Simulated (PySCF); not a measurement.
Molecule: SMILES FC1CC1, C₃H₅F.

Structure with atom numbers: `[F:1][CH:2]1[CH2:3][CH2:4]1`; H(Xn) means a hydrogen on atom n. Ha(C3), Ha(C4) are cis to F1 on the ring; Hb(C3), Hb(C4) are trans to F1 on the ring.

Geometry PBE0-D3(BJ)/def2-SVP throughout; GIAO in PySCF 2.14.0 with density-fitted response routines, gas phase, one conformer, non-relativistic; equivalent atoms averaged; functional PBE0.

For orientation, aug-cc-pVDZ gives these absolute shieldings σ: F1 416.3, C2 130.2, C3/C4 188.8, H(C2) 26.99, Ha(C3)/Ha(C4) 30.63, Hb(C3)/Hb(C4) 30.94 ppm.

A run gave: F1 410.8, C2 113.9, C3/C4 177.5, H(C2) 27.03, Ha(C3)/Ha(C4) 30.63, Hb(C3)/Hb(C4) 30.96 ppm (absolute shieldings σ).

Question: Which basis set was used in that run?
A. pcSseg-1
B. 6-31G
C. def2-TZVP
D. IGLO-III

Answer: D. C2 tells them apart best: IGLO-III gives 113.9, def2-TZVP gives 118.0, 6-31G gives 134.9, pcSseg-1 gives 116.4 ppm.

Timing: 5 timed runs behind this (inputs of 9 atoms) took 1.9 to 12 s of wall time each (median 6.6 s), on one thread of Arm Neoverse V2 (where recorded). Some hosts were shared with other jobs, which can slow a run.
